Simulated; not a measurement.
Which YAML input does this script hand to the engine? (the DFT code, driven from Python)

`alh5ssi.py`
```python
"""Run AlH5SSi from an input written out key by key."""

import dft as az

deck = {
    "crystal": {
        "periodic": [False, False, False],
        "atoms": [
            {"symbol": "Al", "position_ang": [-0.716, 1.0629, -1.1766]},
            {"symbol": "S", "position_ang": [0.2755, -0.9049, -1.3084]},
            {"symbol": "Si", "position_ang": [0.5781, -0.956, 0.7995]},
            {"symbol": "H", "position_ang": [-2.2678, 1.1842, -0.9534]},
            {"symbol": "H", "position_ang": [0.0882, 2.4477, -1.3135]},
            {"symbol": "H", "position_ang": [1.3159, -2.1838, 1.1607]},
            {"symbol": "H", "position_ang": [-0.652, -0.9179, 1.5236]},
            {"symbol": "H", "position_ang": [1.4702, 0.2108, 1.2122]},
        ],
    },
    "basis": {
        "gaussian": {
            "orbitals": "def2-SVP",
            "point_charges": [{"charge": -0.5, "position_ang": [0.0, 0.0, 6.52]}],
        },
    },
    "hamiltonian": {"xc": {"name": "B97"}},
}
session = az.Session.from_dict(deck)
summary = session.plan(threads=1).execute().report

print("reference energy %16.6f eV" % summary["reference_energy_ev"])
print("total energy     %16.6f eV" % summary["free_energy_ev"])
print("occupied orbitals outside the frozen core (up, down):", summary["n_occupied"], " frozen:", summary["n_frozen"], " virtual:", summary["n_virtual"])
symbols = ["Al", "S", "Si", "H", "H", "H", "H", "H"]
state = summary["mean_field"]["state"]
print(f"mean field: {state['energy']['hartree']:.7f} Ha, <S^2> = {abs(state['spin_squared']):.4f}, stability: {state.get('stability', {}).get('kind')}")
```

`python alh5ssi.py` gives:
```text
reference energy    -25381.022156 eV
total energy        -25381.022156 eV
occupied orbitals outside the frozen core (up, down): [24, 24]  frozen: 0  virtual: [55, 55]
mean field: -932.7353604 Ha, <S^2> = 0.0000, stability: minimum
```

`input.yaml`:
```yaml
crystal:
  periodic: [false, false, false]
  atoms:
    - { symbol: Al, position_ang: [-0.716, 1.0629, -1.1766] }
    - { symbol: S, position_ang: [0.2755, -0.9049, -1.3084] }
    - { symbol: Si, position_ang: [0.5781, -0.956, 0.7995] }
    - { symbol: H, position_ang: [-2.2678, 1.1842, -0.9534] }
    - { symbol: H, position_ang: [0.0882, 2.4477, -1.3135] }
    - { symbol: H, position_ang: [1.3159, -2.1838, 1.1607] }
    - { symbol: H, position_ang: [-0.652, -0.9179, 1.5236] }
    - { symbol: H, position_ang: [1.4702, 0.2108, 1.2122] }
basis:
  gaussian:
    orbitals: def2-SVP
    point_charges: [{ charge: -0.5, position_ang: [0.0, 0.0, 6.52] }]
hamiltonian:
  xc: { name: B97 }
```

Launched from the shell:
```console
$ dft run input.yaml --threads 1 --pin off --max-ram 4096MiB --backend cpu --events-out ev --progress --plain --runs-dir out
Engine: dft, aarch64-unknown-linux-gnu
Functional definition: B97
  parameter cx = 0.1943
  parameter cx0 = 0.8094
  parameter cx1 = 0.5073
  parameter cx2 = 0.7481
  parameter css0 = 0.1737
  parameter css1 = 2.3487
  parameter css2 = -2.4868
  parameter cos0 = 0.9454
  parameter cos1 = 0.7471
  parameter cos2 = -4.5961
  exchange = spin_sum(e_x_unif_s*poly(b97_u_x, cx0, cx1, cx2)) + cx*exact_x
  correlation = spin_sum(e_c_pw_same_spin*poly(b97_u_same, css0, css1, css2))
      + integral(e_c_pw_opposite_spin*poly(b97_u_opposite, cos0, cos1, cos2))
741 factors; integrals over basis functions are off by at most 1.2e-3 eV
mean field evaluation 1: about -25380.1783 eV, gradient 1.6e1 eV
mean field evaluation 2: about -25380.5928 eV, gradient 1.2e1 eV
mean field evaluation 4: about -25380.9927 eV, gradient 3.9e-1 eV
mean field evaluation 8: about -25381.0221 eV, gradient 4.6e-2 eV
mean field -25381.02212995 eV, -932.7353594011 hartree, gradient 2.6e-5 eV, S^2 0.000000; 0 other end points of the search recorded, 0 dependent functions left out
reference -25381.02215604 eV, -932.7353603599 hartree; 24, 24 occupied and 55, 55 virtual orbitals, 741 factors
Total energy: -25381.02215604 eV, -932.7353603599 hartree
```

The settings weren't tested for convergence. The geometry is a force-field or estimated start, not a minimum of this method, and the basis set is short of its limit. External point charges are part of this input, so the results are those of the molecule in their field. It ran for 5.1 s on 1 thread of Arm Neoverse V2, with other jobs on the host, peak memory 0.22 GiB.
